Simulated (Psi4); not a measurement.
**PH2 (SMILES [PH2]) at UMP3/cc-pVTZ**

Aim: the vertical doublet–quartet gap of PH2 at UMP3/cc-pVTZ, from 2 runs. 

The calculation is run with Psi4 1.11.

1 further run of the same task is left out (set aside as unsound or not needed).

**1. The system as given**

PH2: 3 atoms, total charge 0, spin state doublet. As SMILES, `[PH2]`. The coordinates come from a PBE0-D4/def2-TZVP relaxation.

Bond lengths: P1–H2 1.424 Å, P1–H3 1.424 Å. Angles: H2–P1–H3 91.5°.

**2. A single-point energy at UMP3/cc-pVTZ**

Contents of h2p.xyz:

```xyz
3
H2P
P      0.525730    -0.309370     0.258210
H      0.114640     1.051490     0.176750
H     -0.640370    -0.742120    -0.434970
```

Contents of run.py:

```python
import psi4

psi4.set_memory('2200 MB')
psi4.set_num_threads(1)
psi4.set_output_file('run.log', False)

with open('h2p.xyz') as f:
    atoms = ''.join(f.readlines()[2:])
geom = psi4.geometry('0 2\n' + atoms + 'symmetry c1\nno_reorient\nno_com')

psi4.set_options({
    'basis': 'cc-pVTZ',
    'reference': 'uhf',
    'puream': True,
    'e_convergence': 1e-09,
    'd_convergence': 1e-08,
    'scf_type': 'pk',
    'num_frozen_docc': 5,
    'maxiter': 100,
    'mp_type': 'conv',
})

result = psi4.energy("mp3")
print(f'total energy {result:.8f} hartree = {result * 27.211386:.5f} eV')
```

Launch:

```
$ python run.py
```

run.log:

```text
[...]
  Running in c1 symmetry.
[...]
  Nuclear repulsion =   11.408385682516982
[...]
  Multiplicity = 2
[...]
  Nalpha       = 9
  Nbeta        = 8
[...]
    Number of basis functions: 62
[...]
   @UHF iter   1:  -341.86361274151363   -4.77997e-01   2.55411e-03 DIIS/ADIIS
[...]
   @UHF iter  11:  -341.88684682180718   -2.44427e-12   4.51413e-09 DIIS
[...]
   @S^2 Observed:                7.687385281E-01
[...]
    Orbital Energies [Eh]
    ---------------------
    Alpha Occupied:
       1A    -79.957863     2A     -7.500957     3A     -5.405450
       4A     -5.391335     5A     -5.389826     6A     -0.854739
       7A     -0.521326     8A     -0.429746     9A     -0.376444
    Alpha Virtual:
      10A      0.143024    11A      0.149330    12A      0.299240
      13A      0.310016    14A      0.391108    15A      0.405373
      16A      0.411565    17A      0.413101    18A      0.420321
      19A      0.497378    20A      0.562866    21A      0.689380
      22A      0.776984    23A      0.968744    24A      1.014200
      25A      1.039075    26A      1.088873    27A      1.251294
[...]
  @UHF Final Energy:  -341.88684682180718
   => Energetics <=
    Nuclear Repulsion Energy =             11.4083856825169825
    One-Electron Energy =                -495.4649914103321180
    Two-Electron Energy =                 142.1697589060079281
    Total Energy =                       -341.8868468218071826
  UHF NO Occupations:
  HONO-2 :    7  A 1.9993519
  HONO-1 :    8  A 1.9915825
[...]
 Multipole Moments:
 ------------------------------------------------------------------------------------
     Multipole            Electronic (a.u.)      Nuclear  (a.u.)        Total (a.u.)
 ------------------------------------------------------------------------------------
 L = 1.  Multiply by 2.5417464519 to convert [e a0] to [Debye]
 Dipole X            :        -14.1090449           13.9088000           -0.2002449
 Dipole Y            :          8.3025775           -8.1847440            0.1178335
 Dipole Z            :         -6.9295786            6.8312277           -0.0983509
 Magnitude           :                                                    0.2523007
[...]
	SCS-MP2 Total Energy (a.u.)        :  -342.03096584425003
	SOS-MP2 Total Energy (a.u.)        :  -342.03434810223729
[...]
	SOS-PI-MP2 Total Energy (a.u.)     :  -342.04569435457807
[...]
	MP2 Total Energy (a.u.)            :  -342.02420132827547
[...]
	SCS-MP3 Total Energy (a.u.)        :  -342.03667322387901
[...]
	MP3 Total Energy (a.u.)            :  -342.04703084679147
[...]
```

The script printed:

```text
total energy -342.04703085 hartree = -9307.57379 eV
```

Wall time 16 s (1 thread of Intel Xeon at 2.50GHz (Skylake/Cascade Lake), shared host); peak memory 0.41 GiB.

**3. The quartet at the same level**

Contents of job.py:

```python
import psi4

psi4.set_memory('2200 MB')
psi4.set_num_threads(1)
psi4.core.set_output_file('output.dat', False)

mol = psi4.geometry("""
0 4
P      0.99348572    -0.58462457     0.48794618
H      0.21663820     1.98702812     0.33400909
H     -1.21012392    -1.40240355    -0.82197417
units bohr
symmetry c1
""")

psi4.set_options({
    'reference': 'uhf',
    'puream': True,
    'e_convergence': 1e-09,
    'd_convergence': 1e-08,
    'scf_type': 'pk',
    'num_frozen_docc': 5,
    'maxiter': 100,
    'mp_type': 'conv',
})

e_tot = psi4.energy('mp3/cc-pVTZ')
print(f'total energy {e_tot:.8f} hartree = {e_tot * 27.211386:.5f} eV')
```

Launch:

```
$ python job.py
```

output.dat:

```text
[...]
  Running in c1 symmetry.
[...]
  Nuclear repulsion =   11.408385686419805
[...]
  Multiplicity = 4
[...]
  Nalpha       = 10
  Nbeta        = 7
[...]
    Number of basis functions: 62
[...]
   @UHF iter   1:  -341.65399919935061   -2.68383e-01   2.53951e-03 DIIS/ADIIS
[...]
   @UHF iter  12:  -341.68269027294428   -2.89901e-12   5.77992e-09 DIIS
[...]
   @S^2 Observed:                3.761534631E+00
[...]
    Orbital Energies [Eh]
    ---------------------
    Alpha Occupied:
       1A    -80.019205     2A     -7.556395     3A     -5.461435
       4A     -5.453229     5A     -5.449125     6A     -0.913569
       7A     -0.576490     8A     -0.552268     9A     -0.419355
      10A     -0.181823
    Alpha Virtual:
      11A      0.123232    12A      0.288551    13A      0.290731
      14A      0.356149    15A      0.356326    16A      0.374589
      17A      0.376224    18A      0.378815    19A      0.436291
      20A      0.545773    21A      0.637590    22A      0.719738
      23A      0.937821    24A      1.004794    25A      1.021976
[...]
  @UHF Final Energy:  -341.68269027294428
   => Energetics <=
    Nuclear Repulsion Energy =             11.4083856864198054
    One-Electron Energy =                -494.5596609099347916
    Two-Electron Energy =                 141.4685849505706585
    Total Energy =                       -341.6826902729443418
  UHF NO Occupations:
  HONO-2 :    8  A 1.0000000
  HONO-1 :    9  A 1.0000000
[...]
 Multipole Moments:
 ------------------------------------------------------------------------------------
     Multipole            Electronic (a.u.)      Nuclear  (a.u.)        Total (a.u.)
 ------------------------------------------------------------------------------------
 L = 1.  Multiply by 2.5417464519 to convert [e a0] to [Debye]
 Dipole X            :          1.6305329           -1.5940472            0.0364858
 Dipole Y            :         -0.8661180            0.8467280           -0.0193900
 Dipole Z            :          0.0000000            0.0000000            0.0000000
 Magnitude           :                                                    0.0413181
[...]
	SCS-MP2 Total Energy (a.u.)        :  -341.79722704345505
	SOS-MP2 Total Energy (a.u.)        :  -341.79745383010595
[...]
	SOS-PI-MP2 Total Energy (a.u.)     :  -341.80628179604150
[...]
	MP2 Total Energy (a.u.)            :  -341.79677347015320
[...]
	SCS-MP3 Total Energy (a.u.)        :  -341.80231323822898
[...]
	MP3 Total Energy (a.u.)            :  -341.81711824924878
[...]
```

Standard output:

```text
total energy -341.81711825 hartree = -9301.31755 eV
```

Run time: 15 s. Hardware: 1 thread of Intel Xeon at 2.50GHz (Skylake/Cascade Lake), shared host; peak memory 0.41 GiB.

**4. Results**

Level: UMP3/cc-pVTZ, 5 core orbitals frozen.

```
                                                           quantity          value
                                              doublet: total energy  -342.04703 Eh
doublet: HOMO energy (Hartree–Fock orbitals) (highest over α and β)      -10.24 eV
 doublet: LUMO energy (Hartree–Fock orbitals) (lowest over α and β)        1.11 eV
               doublet: correlation energy (5 core orbitals frozen)     -160.2 mEh
                         doublet: ⟨S²⟩ of the reference determinant          0.769
                                              quartet: total energy  -341.81712 Eh
quartet: HOMO energy (Hartree–Fock orbitals) (highest over α and β)       -4.95 eV
 quartet: LUMO energy (Hartree–Fock orbitals) (lowest over α and β)       -0.56 eV
               quartet: correlation energy (5 core orbitals frozen)     -134.4 mEh
                         quartet: ⟨S²⟩ of the reference determinant          3.762
                   vertical energy of the quartet above the doublet       6.256 eV
```

**Reading.** At this shape the quartet lies 6.26 eV (604 kJ/mol) above the doublet.
